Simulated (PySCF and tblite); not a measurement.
Results of a calculation; reference values are marked as such.
C₄H₁₀O, numbered as in [CH3:1][CH2:2][CH2:3][CH2:4][OH:5]: conformational analysis

Geometries PBE0-D3(BJ)/def2-SVP; weights from PBE0-D3(BJ)/def2-TZVP energies and GFN2-xTB thermal corrections, with symmetry numbers and mirror pairs. Conformers within 4 kcal/mol (GFN2-xTB free energy) were kept, 7 at most. GIAO shieldings: PBE0/pcSseg-1. Couplings: B3LYP/pcSseg-1 with pcJ-1 on H (gas phase; spin-dipole term only for pairs with B, N, F, Si or P). Shifts are against TMS (¹H), TMS (¹³C) at the same level. (PySCF 2.14, tblite 0.8.)

Torsions listed: C1–C2–C3–C4, C2–C3–C4–O5, C3–C4–O5–H5. Of a mirror pair one member is shown.

```
conformer              shape   symmetry  E(GFN2) kcal/mol  E(DFT) kcal/mol  G(298.15 K) kcal/mol  weight %  dipole D
        1    180°, 63°, -67°  C1 (pair)              0.35             0.01                  0.00      24.3      1.68
        2    180°, 178°, 60°  C1 (pair)              0.06             0.10                  0.02      23.6      1.68
        3    -176°, 58°, 61°  C1 (pair)              0.00             0.00                  0.06      22.1      1.52
        4      64°, 54°, 60°  C1 (pair)              0.61             0.35                  0.49      10.6      1.58
        5     62°, 59°, -66°  C1 (pair)              0.90             0.56                  0.68       7.7      1.72
        6    65°, 180°, -58°  C1 (pair)              0.48             0.74                  0.77       6.6      1.74
        7  -65°, -174°, -60°  C1 (pair)              0.57             0.87                  0.92       5.1      1.70
```

Weights (%) against temperature:

| T (K) | 1 | 2 | 3 | 4 | 5 | 6 | 7 | S(mix) cal/mol/K |
| --- | --- | --- | --- | --- | --- | --- | --- | --- |
| 180 | 29.8 | 25.0 | 25.9 | 8.6 | 5.0 | 3.5 | 2.3 | 4.60 |
| 230 | 26.9 | 24.4 | 23.9 | 9.8 | 6.4 | 5.0 | 3.6 | 4.78 |
| 298.15 | 24.3 | 23.6 | 22.1 | 10.6 | 7.7 | 6.6 | 5.1 | 4.93 |
| 330 | 23.4 | 23.2 | 21.4 | 10.8 | 8.1 | 7.2 | 5.7 | 4.97 |
| 400 | 21.9 | 22.7 | 20.3 | 11.2 | 8.8 | 8.3 | 6.9 | 5.04 |

Averaged shifts at 298.15 K. ¹H: 3.58 (H4, 2H), 1.24 (H3, 2H), 1.23 (H2, 2H), 0.99 (H1, 3H) ppm. ¹³C: 64.5 (C4), 38.9 (C3), 21.0 (C2), 15.5 (C1) ppm.

Coordinates of conformer 1 (Å):

```xyz
15

C     2.061   -0.082   -0.277
C     0.566   -0.192   -0.527
C    -0.280    0.417    0.583
C    -1.778    0.317    0.340
O    -2.248   -1.004    0.278
H     2.645   -0.534   -1.093
H     2.374    0.971   -0.187
H     2.346   -0.590    0.658
H     0.298   -1.258   -0.642
H     0.312    0.295   -1.486
H    -0.045   -0.081    1.540
H    -0.014    1.482    0.709
H    -2.320    0.798    1.170
H    -2.042    0.884   -0.578
H    -1.879   -1.415   -0.510
```

Coordinates of conformer 2 (Å):

```xyz
15

C    -2.153   -0.091   -0.050
C    -0.739   -0.600   -0.283
C     0.335    0.415    0.082
C     1.751   -0.090   -0.136
O     2.731    0.870    0.157
H    -2.906   -0.846   -0.322
H    -2.313    0.173    1.008
H    -2.355    0.812   -0.647
H    -0.620   -0.888   -1.342
H    -0.579   -1.526    0.298
H     0.201    1.341   -0.503
H     0.217    0.705    1.144
H     1.904   -1.025    0.443
H     1.889   -0.359   -1.196
H     2.634    1.116    1.083
```

H on N, O and S are left out: they exchange, and hydrogen bonds move them by several ppm. Shifts are unscaled: against experiment ¹³C can be off by 15 ppm or more and ¹H by 0.8 ppm. For its torsions the set is small; conformers may be missing.

Search and properties took 3.5 min on 1 thread of Arm Neoverse V2 (shared host) (rough), launched as `OMP_NUM_THREADS=1 python ens_run.py task.json out`.
